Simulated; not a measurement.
System: C2H4N, charge 0, doublet. C2H4N (SMILES [CH]1CN1, doublet).
B3LYP-D3(BJ)/def2-TZVP minimum from the program:
```
C
H 1 1.0833
H 1 1.0868 2 114.94
C 1 1.4618 2 120.74 3 -154.50
H 4 1.0822 1 130.72 2 143.09
N 4 1.3905 5 126.76 1 -83.72
H 6 1.0168 4 117.12 5 15.52
```
Charge 0, spin multiplicity 2.

Quantity: atomisation energy (electronic, to ground-state atoms), in kcal/mol. Radicals and triplets start from unrestricted determinants; spin-orbit coupling is neglected. CBS(X,Y): correlation extrapolated as X^-3, Hartree-Fock from the larger set. A bracket is a step between two methods taken in the basis named. The functionals are non-relativistic, so their misses hold any scalar relativity. '+ core + X2C': CCSD(T) terms for core correlation (cc-pwCVTZ) and scalar relativity (cc-pVTZ-DK). Where a partner has so few electrons that a lower coupled-cluster level is exact, that level stands in.

CCSD(T)/CBS(cc-pVTZ,cc-pVQZ) + [CCSDT(Q) - CCSD(T)]/cc-pVDZ + core + X2C gives 608.3 kcal/mol.

Question: How far off this value is PBE/def2-TZVPD, in which direction, and which of these levels come nearer: r2SCAN/def2-TZVPD, B3LYP/def2-TZVPD, PBE0/def2-TZVPD, wB97M-V/def2-TZVPD, CCSD(T)/CBS(cc-pVTZ,cc-pVQZ) + core + X2C?

Answer: PBE gives 633.1 kcal/mol, 24.8 kcal/mol above it. Differences of the others: r2SCAN/def2-TZVPD 4.2; B3LYP/def2-TZVPD 1.4; PBE0/def2-TZVPD 8.9; wB97M-V/def2-TZVPD 3.0; CCSD(T)/CBS(cc-pVTZ,cc-pVQZ) + core + X2C -0.6 kcal/mol. Nearer than PBE: r2SCAN/def2-TZVPD, B3LYP/def2-TZVPD, PBE0/def2-TZVPD, wB97M-V/def2-TZVPD, CCSD(T)/CBS(cc-pVTZ,cc-pVQZ) + core + X2C.
